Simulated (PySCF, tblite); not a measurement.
# BH₂F: changes of charge, part 4 of 4

tblite 0.8.0 and PySCF 2.14.0. Atoms count from 0.

## Step 37: Changes of charge: MP2/jun-cc-pV(T+d)Z

This step combines the energies above: geometries from PBE0-D3(BJ)/ma-def2-SVP, zero-point and thermal terms from PBE0-D3(BJ)/ma-def2-SVP.

What the job is given:

```
{"job": {"kind": "rx", "dirs": [1, -1], "geom": {"xc": "PBE0", "basis": "ma-def2-SVP", "d3": "d3bj", "grid": 1}, "hess": 1, "level": {"xc": "MP2", "basis": "jun-cc-pV(T+d)Z"}}, "charge": 0, "multiplicity": 1}
B     -0.043274     0.010298    -0.219851
F      1.233433    -0.209659    -0.481767
H     -0.539099     1.024052    -0.652980
H     -0.631986    -0.816064     0.437091
```

Output (the driver's rows laid out field by field):

```text
ionisation and electron attachment, MP2/jun-cc-pV(T+d)Z // PBE0-D3(BJ)/ma-def2-SVP

row 1
  change                  oxidation
  charge                  1
  multiplicity            2
  vertical_ev             12.7098
  vertical_s2             0.782
  formula                 BFH2
  smiles                  B[F+]
  kept                    yes
  pieces                  1
  point_group             C2v
  adiabatic_electronic_ev 12.0686
  adiabatic_ev            11.9192
  free_energy_ev          11.9012
  s2                      0.771
  bonds_moved             0 2 1.209 1.292; 0 3 1.209 1.292; 0 1 1.322 1.239
  spin_on                 2 H 0.36; 3 H 0.359; 0 B 0.204
  charge_moved            2 H 0.284; 3 H 0.283; 0 B 0.257; 1 F 0.176
  vertical_back_ev        11.0376
  relaxation_parent_ev    1.031
  relaxation_ion_ev       0.6412
  reorganisation_ev       1.6722

row 2
  change                  reduction
  charge                  -1
  multiplicity            2
  vertical_ev             -0.786
  vertical_s2             0.751
  formula                 BFH2
  smiles                  [BH2-]F
  kept                    yes
  pieces                  1
  point_group             Cs
  adiabatic_electronic_ev -0.7543
  adiabatic_ev            -0.66
  free_energy_ev          -0.6128
  s2                      0.752
  bonds_moved             0 1 1.322 1.401; 0 3 1.209 1.224; 0 2 1.209 1.224
  spin_on                 0 B 0.972
  charge_moved            0 B -0.855; 1 F -0.11
  vertical_back_ev        -0.5236
  relaxation_parent_ev    0.2307
  relaxation_ion_ev       0.0317
  reorganisation_ev       0.2624
```

It took 13 s on 1 thread of Intel Xeon at 2.80GHz, shared host.

Energy taken up on oxidation, or given off on reduction (eV; adiabatic with zero-point energy):

```tsv
change	product	vertical	adiabatic	free energy	reorganisation	⟨S²⟩
oxidation (multiplicity 2)	B[F+]	12.71	11.92	11.90	1.67	0.77
reduction (multiplicity 2)	[BH2-]F	-0.79	-0.66	-0.61	0.26	0.75
```

A SMILES label fixes atoms and charge, not where charge and spin end up.

On oxidation to multiplicity 2 charge changes most on H2 (+0.28 e), H3 (+0.28 e), B0 (+0.26 e); the spin sits on H2 (0.36), H3 (0.36), B0 (0.20); the bond B0–H2 goes from 1.209 to 1.292 Å.

On reduction to multiplicity 2 charge changes most on B0 (-0.85 e), F1 (-0.11 e); the spin sits on B0 (0.97); the bond B0–F1 goes from 1.322 to 1.401 Å.

## Step 38: Single point (BH2F): HF/jun-cc-pV(T+d)Z

Geometry: PBE0-D3(BJ)/ma-def2-SVP.

What the job is given:

```
{"job": {"kind": "sp", "xc": "HF", "basis": "jun-cc-pV(T+d)Z", "grid": 2}, "charge": 0, "multiplicity": 1}
B     -0.043274     0.010298    -0.219851
F      1.233433    -0.209659    -0.481767
H     -0.539099     1.024052    -0.652980
H     -0.631986    -0.816064     0.437091
```

Output:

```text
final grid: 33560 points
cycle   1  E = -125.3282902317  dE = -5.446e-02  |g| = 4.437e-01  |ddm| = 1.122e+00
cycle   2  E = -125.3633222581  dE = -3.503e-02  |g| = 2.708e-01  |ddm| = 3.154e-01
cycle   3  E = -125.3732940072  dE = -9.972e-03  |g| = 3.727e-02  |ddm| = 1.063e-01
cycle   4  E = -125.3737412795  dE = -4.473e-04  |g| = 7.343e-03  |ddm| = 3.531e-02
cycle   5  E = -125.3737644534  dE = -2.317e-05  |g| = 1.249e-03  |ddm| = 8.354e-03
cycle   6  E = -125.3737652382  dE = -7.848e-07  |g| = 2.745e-04  |ddm| = 1.332e-03
cycle   7  E = -125.3737652749  dE = -3.664e-08  |g| = 4.437e-05  |ddm| = 3.334e-04
cycle   8  E = -125.3737652758  dE = -9.466e-10  |g| = 7.011e-06  |ddm| = 6.185e-05
converged SCF energy = -125.3737652758
```

Run time: 0.21 s. Hardware: 1 thread of Intel Xeon at 2.80GHz, shared host.

## Step 39: Single point (BH2F+ (doublet)): HF/jun-cc-pV(T+d)Z

Geometry: PBE0-D3(BJ)/ma-def2-SVP, that of another charge or spin state.

What the job is given:

```
{"job": {"kind": "sp", "xc": "HF", "basis": "jun-cc-pV(T+d)Z", "grid": 2}, "charge": 1, "multiplicity": 2}
B     -0.043274     0.010298    -0.219851
F      1.233433    -0.209659    -0.481767
H     -0.539099     1.024052    -0.652980
H     -0.631986    -0.816064     0.437091
```

Output:

```text
final grid: 33560 points
cycle   1  E = -124.9183283507  dE = -3.150e-02  |g| = 6.478e-02  |ddm| = 1.918e-01
cycle   2  E = -124.9212615893  dE = -2.933e-03  |g| = 2.841e-02  |ddm| = 6.162e-02
cycle   3  E = -124.9219217008  dE = -6.601e-04  |g| = 1.659e-02  |ddm| = 2.739e-02
cycle   4  E = -124.9221743141  dE = -2.526e-04  |g| = 5.811e-03  |ddm| = 2.008e-02
cycle   5  E = -124.9222114170  dE = -3.710e-05  |g| = 1.954e-03  |ddm| = 6.957e-03
cycle   6  E = -124.9222184612  dE = -7.044e-06  |g| = 6.057e-04  |ddm| = 3.528e-03
cycle   7  E = -124.9222191566  dE = -6.953e-07  |g| = 2.298e-04  |ddm| = 1.003e-03
cycle   8  E = -124.9222193114  dE = -1.549e-07  |g| = 1.298e-04  |ddm| = 3.946e-04
cycle   9  E = -124.9222193692  dE = -5.775e-08  |g| = 7.105e-05  |ddm| = 2.789e-04
cycle  10  E = -124.9222193932  dE = -2.397e-08  |g| = 3.235e-05  |ddm| = 2.197e-04
cycle  11  E = -124.9222193978  dE = -4.594e-09  |g| = 7.243e-06  |ddm| = 1.234e-04
converged SCF energy = -124.9222193978
```

It took 0.33 s on 1 thread of Intel Xeon at 2.80GHz, shared host.

## Step 40: Single point (BH2F): HF/jun-cc-pV(T+d)Z

Geometry: PBE0-D3(BJ)/ma-def2-SVP, that of another charge or spin state.

What the job is given:

```
{"job": {"kind": "sp", "xc": "HF", "basis": "jun-cc-pV(T+d)Z", "grid": 2}, "charge": 0, "multiplicity": 1}
B      0.154223    -0.015014    -0.259247
F      1.372685    -0.171728    -0.417717
H     -0.702238     0.889950    -0.602182
H     -0.786015    -0.685724     0.319530
```

Output:

```text
final grid: 33560 points
cycle   1  E = -125.2984539350  dE =  4.555e-02  |g| = 4.028e-01  |ddm| = 1.193e+00
cycle   2  E = -125.3302766671  dE = -3.182e-02  |g| = 2.075e-01  |ddm| = 2.830e-01
cycle   3  E = -125.3363529378  dE = -6.076e-03  |g| = 4.023e-02  |ddm| = 9.185e-02
cycle   4  E = -125.3367884850  dE = -4.355e-04  |g| = 7.910e-03  |ddm| = 3.265e-02
cycle   5  E = -125.3368196079  dE = -3.112e-05  |g| = 1.585e-03  |ddm| = 9.964e-03
cycle   6  E = -125.3368214411  dE = -1.833e-06  |g| = 3.247e-04  |ddm| = 2.815e-03
cycle   7  E = -125.3368215011  dE = -6.006e-08  |g| = 5.333e-05  |ddm| = 5.050e-04
cycle   8  E = -125.3368215028  dE = -1.686e-09  |g| = 1.157e-05  |ddm| = 7.593e-05
converged SCF energy = -125.3368215028
```

Wall time 0.21 s (1 thread of Intel Xeon at 2.80GHz, shared host).

## Step 41: Single point (BH2F+ (doublet), B[F+]): HF/jun-cc-pV(T+d)Z

Geometry: PBE0-D3(BJ)/ma-def2-SVP.

What the job is given:

```
{"job": {"kind": "sp", "xc": "HF", "basis": "jun-cc-pV(T+d)Z", "grid": 2}, "charge": 1, "multiplicity": 2}
B      0.154223    -0.015014    -0.259247
F      1.372685    -0.171728    -0.417717
H     -0.702238     0.889950    -0.602182
H     -0.786015    -0.685724     0.319530
```

Output:

```text
final grid: 33560 points
cycle   1  E = -124.9522858727  dE = -3.084e-02  |g| = 5.602e-02  |ddm| = 1.906e-01
cycle   2  E = -124.9548238444  dE = -2.538e-03  |g| = 2.474e-02  |ddm| = 6.501e-02
cycle   3  E = -124.9553369902  dE = -5.131e-04  |g| = 1.326e-02  |ddm| = 2.822e-02
cycle   4  E = -124.9554925319  dE = -1.555e-04  |g| = 4.615e-03  |ddm| = 1.621e-02
cycle   5  E = -124.9555203595  dE = -2.783e-05  |g| = 1.688e-03  |ddm| = 6.898e-03
cycle   6  E = -124.9555260099  dE = -5.650e-06  |g| = 3.948e-04  |ddm| = 3.616e-03
cycle   7  E = -124.9555262921  dE = -2.822e-07  |g| = 8.376e-05  |ddm| = 8.381e-04
cycle   8  E = -124.9555263023  dE = -1.024e-08  |g| = 3.468e-05  |ddm| = 1.034e-04
cycle   9  E = -124.9555263046  dE = -2.242e-09  |g| = 1.059e-05  |ddm| = 5.011e-05
converged SCF energy = -124.9555263046
```

Run time: 0.33 s. Hardware: 1 thread of Intel Xeon at 2.80GHz, shared host.

## Step 42: Single point (BH2F− (doublet)): HF/jun-cc-pV(T+d)Z

Geometry: PBE0-D3(BJ)/ma-def2-SVP, that of another charge or spin state.

What the job is given:

```
{"job": {"kind": "sp", "xc": "HF", "basis": "jun-cc-pV(T+d)Z", "grid": 2}, "charge": -1, "multiplicity": 2}
B     -0.043274     0.010298    -0.219851
F      1.233433    -0.209659    -0.481767
H     -0.539099     1.024052    -0.652980
H     -0.631986    -0.816064     0.437091
```

Output:

```text
final grid: 33560 points
cycle   1  E = -125.3365630929  dE = -9.341e-04  |g| = 9.934e-03  |ddm| = 5.526e-02
cycle   2  E = -125.3367029533  dE = -1.399e-04  |g| = 4.695e-03  |ddm| = 3.152e-02
cycle   3  E = -125.3367556176  dE = -5.266e-05  |g| = 2.892e-03  |ddm| = 1.784e-02
cycle   4  E = -125.3368221526  dE = -6.653e-05  |g| = 1.154e-03  |ddm| = 4.031e-02
cycle   5  E = -125.3368360756  dE = -1.392e-05  |g| = 4.206e-04  |ddm| = 2.241e-02
cycle   6  E = -125.3368373617  dE = -1.286e-06  |g| = 2.018e-04  |ddm| = 6.439e-03
cycle   7  E = -125.3368375499  dE = -1.883e-07  |g| = 5.182e-05  |ddm| = 2.872e-03
cycle   8  E = -125.3368375557  dE = -5.802e-09  |g| = 2.112e-05  |ddm| = 2.587e-04
converged SCF energy = -125.3368375557
```

It took 0.31 s on 1 thread of Intel Xeon at 2.80GHz, shared host.

## Step 43: Single point (BH₂F): HF/jun-cc-pV(T+d)Z

Geometry: PBE0-D3(BJ)/ma-def2-SVP, that of another charge or spin state.

What the job is given:

```
{"job": {"kind": "sp", "xc": "HF", "basis": "jun-cc-pV(T+d)Z", "grid": 2}, "charge": 0, "multiplicity": 1}
B     -0.083576     0.004529    -0.248910
F      1.299406    -0.157435    -0.406839
H     -0.599638     0.913599    -0.885526
H     -0.694227    -0.955707     0.201662
```

Output:

```text
final grid: 33560 points
cycle   1  E = -125.3084645233  dE = -1.717e-01  |g| = 4.751e-01  |ddm| = 1.084e+00
cycle   2  E = -125.3482540937  dE = -3.979e-02  |g| = 3.147e-01  |ddm| = 3.469e-01
cycle   3  E = -125.3619102619  dE = -1.366e-02  |g| = 3.861e-02  |ddm| = 1.181e-01
cycle   4  E = -125.3624652019  dE = -5.549e-04  |g| = 8.613e-03  |ddm| = 3.765e-02
cycle   5  E = -125.3625004777  dE = -3.528e-05  |g| = 1.619e-03  |ddm| = 1.009e-02
cycle   6  E = -125.3625019185  dE = -1.441e-06  |g| = 4.280e-04  |ddm| = 1.765e-03
cycle   7  E = -125.3625020374  dE = -1.189e-07  |g| = 9.236e-05  |ddm| = 5.886e-04
cycle   8  E = -125.3625020431  dE = -5.712e-09  |g| = 1.855e-05  |ddm| = 1.287e-04
converged SCF energy = -125.3625020431
```

Run time: 0.22 s. Hardware: 1 thread of Intel Xeon at 2.80GHz, shared host.

## Step 44: Single point (BH₂F− (doublet), [BH2-]F): HF/jun-cc-pV(T+d)Z

Geometry: PBE0-D3(BJ)/ma-def2-SVP.

What the job is given:

```
{"job": {"kind": "sp", "xc": "HF", "basis": "jun-cc-pV(T+d)Z", "grid": 2}, "charge": -1, "multiplicity": 2}
B     -0.083576     0.004529    -0.248910
F      1.299406    -0.157435    -0.406839
H     -0.599638     0.913599    -0.885526
H     -0.694227    -0.955707     0.201662
```

Output:

```text
final grid: 33560 points
cycle   1  E = -125.3305016116  dE = -2.008e-03  |g| = 1.448e-02  |ddm| = 6.590e-02
cycle   2  E = -125.3308982126  dE = -3.966e-04  |g| = 8.242e-03  |ddm| = 6.061e-02
cycle   3  E = -125.3310713807  dE = -1.732e-04  |g| = 5.686e-03  |ddm| = 3.196e-02
cycle   4  E = -125.3313924265  dE = -3.210e-04  |g| = 3.513e-03  |ddm| = 8.883e-02
cycle   5  E = -125.3315145583  dE = -1.221e-04  |g| = 1.965e-03  |ddm| = 5.874e-02
cycle   6  E = -125.3315661009  dE = -5.154e-05  |g| = 6.582e-04  |ddm| = 5.614e-02
cycle   7  E = -125.3315696050  dE = -3.504e-06  |g| = 1.937e-04  |ddm| = 1.624e-02
cycle   8  E = -125.3315698381  dE = -2.331e-07  |g| = 1.139e-04  |ddm| = 3.790e-03
cycle   9  E = -125.3315700085  dE = -1.703e-07  |g| = 7.034e-05  |ddm| = 4.875e-03
cycle  10  E = -125.3315701137  dE = -1.052e-07  |g| = 4.624e-05  |ddm| = 4.450e-03
cycle  11  E = -125.3315701749  dE = -6.122e-08  |g| = 2.495e-05  |ddm| = 4.290e-03
cycle  12  E = -125.3315701933  dE = -1.838e-08  |g| = 8.170e-06  |ddm| = 3.084e-03
cycle  13  E = -125.3315701944  dE = -1.116e-09  |g| = 3.087e-06  |ddm| = 6.916e-04
converged SCF energy = -125.3315701944
```

Wall time 0.39 s (1 thread of Intel Xeon at 2.80GHz, shared host).

## Step 45: Changes of charge: HF/jun-cc-pV(T+d)Z

This step combines the energies above: geometries from PBE0-D3(BJ)/ma-def2-SVP, zero-point and thermal terms from PBE0-D3(BJ)/ma-def2-SVP.

What the job is given:

```
{"job": {"kind": "rx", "dirs": [1, -1], "geom": {"xc": "PBE0", "basis": "ma-def2-SVP", "d3": "d3bj", "grid": 1}, "hess": 1, "level": {"xc": "HF", "basis": "jun-cc-pV(T+d)Z"}}, "charge": 0, "multiplicity": 1}
B     -0.043274     0.010298    -0.219851
F      1.233433    -0.209659    -0.481767
H     -0.539099     1.024052    -0.652980
H     -0.631986    -0.816064     0.437091
```

Output (the driver's rows laid out field by field):

```text
ionisation and electron attachment, HF/jun-cc-pV(T+d)Z // PBE0-D3(BJ)/ma-def2-SVP

row 1
  change                  oxidation
  charge                  1
  multiplicity            2
  vertical_ev             12.2872
  vertical_s2             0.782
  formula                 BFH2
  smiles                  B[F+]
  kept                    yes
  pieces                  1
  point_group             C2v
  adiabatic_electronic_ev 11.3809
  adiabatic_ev            11.2315
  free_energy_ev          11.2134
  s2                      0.771
  bonds_moved             0 2 1.209 1.292; 0 3 1.209 1.292; 0 1 1.322 1.239
  spin_on                 2 H 0.36; 3 H 0.359; 0 B 0.204
  charge_moved            2 H 0.284; 3 H 0.283; 0 B 0.257; 1 F 0.176
  vertical_back_ev        10.3756
  relaxation_parent_ev    1.0053
  relaxation_ion_ev       0.9063
  reorganisation_ev       1.9116

row 2
  change                  reduction
  charge                  -1
  multiplicity            2
  vertical_ev             -1.0049
  vertical_s2             0.751
  formula                 BFH2
  smiles                  [BH2-]F
  kept                    yes
  pieces                  1
  point_group             Cs
  adiabatic_electronic_ev -1.1482
  adiabatic_ev            -1.0539
  free_energy_ev          -1.0067
  s2                      0.752
  bonds_moved             0 1 1.322 1.401; 0 3 1.209 1.224; 0 2 1.209 1.224
  spin_on                 0 B 0.972
  charge_moved            0 B -0.855; 1 F -0.11
  vertical_back_ev        -0.8417
  relaxation_parent_ev    0.3065
  relaxation_ion_ev       -0.1433
  reorganisation_ev       0.1632
  faults                  relaxed_structure_higher_than_vertical
```

Wall time 2.3 s (1 thread of Intel Xeon at 2.80GHz, shared host).

Energy taken up on oxidation, or given off on reduction (eV; adiabatic with zero-point energy):

```tsv
change	product	vertical	adiabatic	free energy	reorganisation	⟨S²⟩
oxidation (multiplicity 2)	B[F+]	12.29	11.23	11.21	1.91	0.77
reduction (multiplicity 2)	[BH2-]F	-1.00	-1.05	-1.01	0.16	0.75
```

A SMILES label fixes atoms and charge, not where charge and spin end up.

On oxidation to multiplicity 2 charge changes most on H2 (+0.28 e), H3 (+0.28 e), B0 (+0.26 e); the spin sits on H2 (0.36), H3 (0.36), B0 (0.20); the bond B0–H2 goes from 1.209 to 1.292 Å.

On reduction to multiplicity 2 charge changes most on B0 (-0.85 e), F1 (-0.11 e); the spin sits on B0 (0.97); the bond B0–F1 goes from 1.322 to 1.401 Å.

The driver flags rows whose values are rough: a relaxed structure above the vertical one (reduction).

## Step 46: Results

What follows sums up all 4 parts.

```
                                    quantity                                                                          value
   strongest single infrared mode (GFN2-xTB)                                                          1305 cm⁻¹, 209 km/mol
                zero-point energy (GFN2-xTB)                                                                  13.6 kcal/mol
                                 point group                                                                            C2v
        rotational constants (main isotopes)                                                       218.84, 31.84, 27.80 GHz
ionisation energy (PBE0-D3(BJ)/ma-def2-TZVP)                                          vertical 12.39 eV, adiabatic 11.69 eV
electron affinity (PBE0-D3(BJ)/ma-def2-TZVP)  vertical -0.35 eV, adiabatic -0.27 eV (unbound: the value hangs on the basis)
 ionisation energy (CCSD(T)/jun-cc-pV(T+d)Z)                                          vertical 12.71 eV, adiabatic 11.97 eV
 electron affinity (CCSD(T)/jun-cc-pV(T+d)Z)  vertical -0.67 eV, adiabatic -0.55 eV (unbound: the value hangs on the basis)
     ionisation energy (MP2/jun-cc-pV(T+d)Z)                                          vertical 12.71 eV, adiabatic 11.92 eV
     electron affinity (MP2/jun-cc-pV(T+d)Z)  vertical -0.79 eV, adiabatic -0.66 eV (unbound: the value hangs on the basis)
      ionisation energy (HF/jun-cc-pV(T+d)Z)                                          vertical 12.29 eV, adiabatic 11.23 eV
      electron affinity (HF/jun-cc-pV(T+d)Z)  vertical -1.00 eV, adiabatic -1.05 eV (unbound: the value hangs on the basis)
```

In words: No mode is imaginary among the 6: a minimum at this level. The strongest single mode, at 1305 cm⁻¹, moves mainly B0. GFN2-xTB is a fitted tight-binding method: band positions and strengths are rough. Its intensities can rank the bands wrongly. Relaxing lowered the energy by 0.042 eV in 2 steps; the close pair that moved most is B0–H2, from 1.172 to 1.209 Å (PBE0/ma-def2-SVP). At PBE0-D3(BJ)/ma-def2-TZVP, relaxation with the zero-point term after oxidation moves the energy taken up from 12.39 eV (vertical) to 11.69 eV (adiabatic, with zero-point energy). At PBE0-D3(BJ)/ma-def2-TZVP, relaxation with the zero-point term after reduction moves the energy given off from -0.35 eV (vertical) to -0.27 eV (adiabatic, with zero-point energy). The driver flags rows whose values are rough: a relaxed structure above the vertical one (reduction).
